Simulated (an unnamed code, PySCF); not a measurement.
Species: B2F3 (charge 0, doublet). It need not be the lowest isomer of its formula. SMILES: F[B]B(F)F
Structure (B3LYP-D3(BJ)/def2-TZVP (unnamed code) minimum search):
```
B
F 1 1.3291
F 1 1.3291 2 117.62
B 1 1.6631 2 120.74 3 -169.25
F 4 1.2931 1 141.53 2 -95.54
```
Charge 0, spin multiplicity 2.


Wanted: enthalpy of formation at 298 K (from the atomisation energy, B3LYP-D3(BJ)/def2-TZVP harmonic zero-point and thermal terms from PySCF, and the atoms' enthalpies of formation in the G2/97 table, which holds older values for B and Si; no spin-orbit terms, and no core term in the frozen-core levels), in kcal/mol. Correlated levels leave the core frozen unless marked. UHF or UKS for open shells. Spin-orbit coupling is left out. No relativistic terms. The coupled-cluster limit lacks core correlation, which all-electron functionals hold. CBS marks a two-point X^-3 extrapolation of the correlation energy; Hartree-Fock from the larger set. [CCSD(T)-MP2]/basis is that difference in the basis named.

```json
[
 {"level": "HF/6-31G", "program": "unnamed code", "enthalpy of formation at 298 K (kcal/mol)": "-14.1"},
 {"level": "HF/cc-pVDZ", "program": "unnamed code", "enthalpy of formation at 298 K (kcal/mol)": "-49.2"},
 {"level": "BLYP-D4/def2-TZVPD", "program": "unnamed code + dftd4", "enthalpy of formation at 298 K (kcal/mol)": "-199.0"},
 {"level": "revPBE-D4/def2-TZVPD", "program": "unnamed code + dftd4", "enthalpy of formation at 298 K (kcal/mol)": "-194.5"}
]
```

Q: Estimate the value at RI-MP2/CBS(cc-pVTZ,cc-pVQZ)+[CCSD(T)-MP2]/cc-pVTZ as computed with the unnamed code.

A: -188.1 kcal/mol
